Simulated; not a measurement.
Input (B3LYP-D3(BJ)/def2-TZVP):

Input:
```yaml
crystal:
  periodic: [false, false, false]
  atoms:
    - {symbol: C, position_ang: [-0.80805353, 0.00957398, 0.02559283]}
    - {symbol: C, position_ang: [0.44002452, 0.36963862, 0.01821213]}
    - {symbol: Cl, position_ang: [-1.65662531, -1.40971987, 0.04971272]}
    - {symbol: H, position_ang: [1.28024562, -0.32306756, 0.02441908]}
    - {symbol: H, position_ang: [0.70332674, 1.41389065, 0.00300305]}
basis:
  gaussian:
    orbitals: def2-TZVP
hamiltonian:
  xc: b3lyp
  dispersion: d3bj
magnetization: {spin_polarized: true, initial_magnetization: 1}
relax: {f_tol: 0.002, max_steps: 150}
```

End of the output:

```
relax step   6: F+E_penalty+E_count = -14628.17372275 eV  Δ(F+E_penalty+E_count) = -5.182e-6 eV  max|allowed force component| = 1.765e-3 eV/Å  Δτ_max = 0.0008 Å  (27 SCF iters, accepted)
integrals: 0.03 GiB planned
711 factors; their error is unknown
mean field: 0.39 GiB planned
mean field evaluation 64: about -14628.0041 eV, gradient 1.3e-1 eV
mean field -14628.03157908 eV, -537.5702452952 hartree, gradient 7.4e-6 eV, S^2 0.759666; 1 other end points of the search recorded, 0 dependent functions left out
the calculation of the forces begins
reference -14628.03179591 eV, -537.5702532635 hartree; 16, 15 occupied and 95, 96 virtual orbitals, 711 factors
Total energy: -14628.17393958 eV, -537.5754769473 hartree
Atom 0 at    -0.814434     0.027874     0.026561 Å, force     0.000287     0.000015     0.000001 eV/Å
Atom 1 at     0.445152     0.382533     0.017628 Å, force     0.001765     0.000089    -0.000005 eV/Å
Atom 2 at    -1.639086    -1.431787     0.049318 Å, force    -0.000228    -0.000102     0.000001 eV/Å
Atom 3 at     1.250326    -0.348982     0.025115 Å, force    -0.001206     0.000661    -0.000005 eV/Å
Atom 4 at     0.716960     1.430677     0.002318 Å, force    -0.000619    -0.000663     0.000009 eV/Å
Dipole moment:     0.181061     0.004190    -0.000640 e Å
```
